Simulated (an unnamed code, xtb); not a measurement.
Bonds broken one at a time in the series NC-X. All species are isolated molecules in the gas phase. Strings in code marks are SMILES.

Quantity: homolytic bond dissociation enthalpy at 298 K (no spin–orbit term), in kcal/mol. Thermal and zero-point terms are GFN2-xTB rigid-rotor harmonic values (xtb).

A: C–S bond of `CSC#N`, giving `N#C[S]` and `[CH3]`
B: C–C bond of `CCC#N`, giving `[CH2]C#N` and `[CH3]`
C: C–C bond of `CC(C)C#N`, giving `C[CH]C#N` and `[CH3]`

Question: Put the candidates in order of homolytic bond dissociation enthalpy at 298 K (no spin–orbit term), lowest first, for frozen-core MP2/cc-pVTZ // PBE-D3(BJ)/def2-TZVP (unnamed code).

Answer: A (85.8 kcal/mol), C (96.9 kcal/mol), B (98.7 kcal/mol)
